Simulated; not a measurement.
Born–Oppenheimer molecular dynamics of ClH4NSi (7 atoms, charge 0, multiplicity 1). It starts from a relaxed structure.

All numbers below come from RKS CAM-B3LYP-D4/STO-3G.

- ensemble: NVT, Langevin thermostat
- time step: 0.5 fs
- steps asked: 150
- set temperature: 700 K
- friction: 0.05 /fs
- seed: 568148

First frame:

```xyz
7
Properties=species:S:1:pos:R:3
Si 0.004 0.060 0.059
N 0.068 0.175 1.764
H -0.821 0.212 2.291
H 0.744 -0.418 2.275
H 1.338 0.159 -0.473
H -0.896 1.061 -0.450
Cl -0.751 -1.796 -0.628
```

Task: What does the run give?

Result: All steps were run.

```json
{
 "steps done": "150",
 "time covered": "75 fs",
 "mean temperature over the second half": "707 K",
 "spread of the potential energy over the second half": "20.4 meV per atom",
 "mean potential energy of the second half above the start": "60.1 meV per atom"
}
```

A run of 0.075 ps of so small a system gives no equilibrium averages. Limits of this set-up: minimal basis.

Task: What happens to the structure?

Result: The same pairs are bonded in the first frame and the last. Pairs count as bonded within 1.25 times the sum of covalent radii (0.12 Å more for H–H). Another seed would give other details.

Task: How do temperature and energy run in time?

Result: 
```tsv
time (fs)	T (K)	potential energy less start (eV)
0	600	0.000
2.5	411	0.245
5	521	0.241
7.5	462	0.253
10	532	0.469
12.5	759	0.342
15	796	0.474
17.5	866	0.391
20	959	0.287
22.5	657	0.554
25	1169	0.205
27.5	894	0.408
30	747	0.515
32.5	685	0.448
35	655	0.438
37.5	710	0.262
40	491	0.443
42.5	511	0.286
45	459	0.267
47.5	840	0.487
50	853	0.535
52.5	757	0.494
55	912	0.339
57.5	661	0.413
60	609	0.352
62.5	755	0.255
65	934	0.298
67.5	609	0.611
70	898	0.377
72.5	745	0.625
75	1016	0.604
```

Time of the run: 2.9 min on 1 thread of Arm Neoverse V1, with other jobs on the host, peak memory 0.086 GiB.
